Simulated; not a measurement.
**What a trial cell of MgZn2 relaxes into**

Method: DFT PBE, scalar-relativistic, plane waves, PAW. Cutoff 420 eV, Γ-centred k mesh, Gaussian smearing, no spin polarisation in the final step.

The start puts MgZn2 on the fluorite structure type (Fm-3m, No. 225), with Mg in place of Ca, Zn in place of F, at a guessed volume.

```xyz
3
Lattice="0.0000 2.8814 2.8814 2.8814 0.0000 2.8814 2.8814 2.8814 0.0000" Properties=species:S:1:pos:R:3 pbc="T T T"
Mg    0.0000    0.0000    0.0000
Zn    1.4407    1.4407    1.4407
Zn    4.3221    4.3221    4.3221
```

Cell and atoms relax at zero pressure; the relaxation can't lower the symmetry of the start. After a coarse first stage the cell is made exact in the group found at 0.06 Å.

The zero of energy is the elements' standard structures at the same level; no fitted shifts are applied.

(1) What does it relax into?

(2) What are its volume, energy, density and gap?

Answers

(1) It keeps Fm-3m (No. 225). The result has the fluorite structure. Conventional cell: a = 6.324 Å. Mg is coordinated by 8 Zn at 2.74 Å; Zn is coordinated by 4 Mg at 2.74 Å and 6 Zn at 3.16 Å.

```
Mg Zn
1.0
     0.00000    3.16207    3.16207
     3.16207    0.00000    3.16207
     3.16207    3.16207    0.00000
Mg Zn
1 2
Direct
  0.00000 0.00000 0.00000
  0.25000 0.25000 0.25000
  0.75000 0.75000 0.75000
```

(2) The volume per atom is 21.08 Å³, the density is 4.07 g/cm³ and the energy over the elements is 0.24 eV/atom. The gap on the 12×12×12 mesh is 0 eV (a metal).

The final run used a 12×12×12 mesh on its 3-atom cell and 0.10 eV smearing. The k mesh leaves about 4 meV/atom of noise in metals. Symmetry constrained the relaxation, so the result can be a saddle point.

Cost: 3 runs of about 0.23 core-minutes in all, on Intel Xeon 6975P-C (Granite Rapids) (shared hosts).